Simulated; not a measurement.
```yaml
crystal:
  periodic: [false, false, false]
  atoms:
    - {symbol: C, position_ang: [0.440010, -0.684369, 1.840887]}
    - {symbol: C, position_ang: [0.098638, -0.829518, 0.670972]}
    - {symbol: C, position_ang: [-0.446080, 0.232775, -0.183695]}
    - {symbol: C, position_ang: [0.131878, 0.674779, -1.521733]}
    - {symbol: Cl, position_ang: [-2.268668, -0.274320, -0.355076]}
    - {symbol: H, position_ang: [0.991268, -1.290732, 2.508510]}
    - {symbol: H, position_ang: [0.339480, 0.411335, 2.429879]}
    - {symbol: H, position_ang: [0.402125, -1.708180, -0.037739]}
    - {symbol: H, position_ang: [-0.627158, 1.107846, 0.609355]}
    - {symbol: H, position_ang: [1.059810, 1.351954, -1.088577]}
    - {symbol: H, position_ang: [0.441310, -0.491946, -1.948107]}
    - {symbol: H, position_ang: [-0.398819, 1.462155, -1.952489]}
basis:
  gaussian: {orbitals: def2-mTZVPP}
magnetization: {spin_polarized: true, initial_magnetization: 0}
hamiltonian: {xc: {name: PBE-QIDH}}
relax: {f_tol: 0.0001, max_steps: 2}
```

```sh
$ dft run in.yaml --threads 4 --pin off --events-out ev --progress --plain --max-ram 10444MiB
```

Shortened log:

```
Functional definition: PBE-QIDH
1393 factors; integrals over basis functions are off by at most 3.6e-4 eV
mean field evaluation 1: about -16758.3551 eV, gradient 2.6e1 eV
mean field evaluation 2: about -16758.5768 eV, gradient 2.6e1 eV
mean field evaluation 4: about -16761.9355 eV, gradient 2.4e0 eV
mean field evaluation 8: about -16761.9731 eV, gradient 5.1e-2 eV
mean field evaluation 16: about -16761.9731 eV, gradient 3.2e-5 eV
mean field -16761.97307365 eV, -615.9911487831 hartree, gradient 2.9e-6 eV, S^2 0.000000; 0 other end points of the search recorded, 0 dependent functions left out
9 core orbitals not correlated: weight in the atoms' cores, before any rotation towards them, 1.000 or more for the frozen orbitals, at most 0.000 for the correlated occupied ones
reference -16761.97308464 eV, -615.9911491873 hartree; 15, 15 occupied and 114, 114 virtual orbitals, 1393 factors
second order -23.03059988 eV of doubles, -0.00000000 eV of singles
relax step   1: F+E_penalty+E_count = -16769.64994027 eV  Δ(F+E_penalty+E_count) = +0.000e0 eV  max|allowed force component| = 9.838e0 eV/Å  Δτ_max = 0.0000 Å  (39 SCF iters, accepted)
1393 factors; integrals over basis functions are off by at most 5.7e-4 eV
mean field -16764.51247638 eV, -616.0844701125 hartree, gradient 1.1e-6 eV, S^2 0.000000; 0 other end points of the search recorded, 0 dependent functions left out
9 core orbitals not correlated: weight in the atoms' cores, before any rotation towards them, 1.000 or more for the frozen orbitals, at most 0.000 for the correlated occupied ones
reference -16764.51248750 eV, -616.0844705211 hartree; 15, 15 occupied and 114, 114 virtual orbitals, 1393 factors
second order -22.79256865 eV of doubles, -0.00000000 eV of singles
relax step   2: F+E_penalty+E_count = -16772.10999927 eV  Δ(F+E_penalty+E_count) = -2.460e0 eV  max|allowed force component| = 2.700e0 eV/Å  Δτ_max = 0.1915 Å  (55 SCF iters, accepted)
Error: geometry relaxation did not converge after 2 steps: max|allowed force component| = 2.70e0 eV/Å (threshold 1.0e-4). Raise `relax.max_steps` over both its present limit and 2, loosen `relax.f_tol`, or start from a geometry closer to equilibrium. Where this run's directory can be resumed (`checkpoint.write`), a resume goes on for up to `relax.max_steps` more
```

**Question.** Something in this input is off. What?

**Answer.** The relaxation is allowed too few steps for its threshold. No converged result was reached.

The run that failed lasted 21 s of wall time on 4 threads of Arm Neoverse V1. The host was shared with other jobs. The program was a development build.
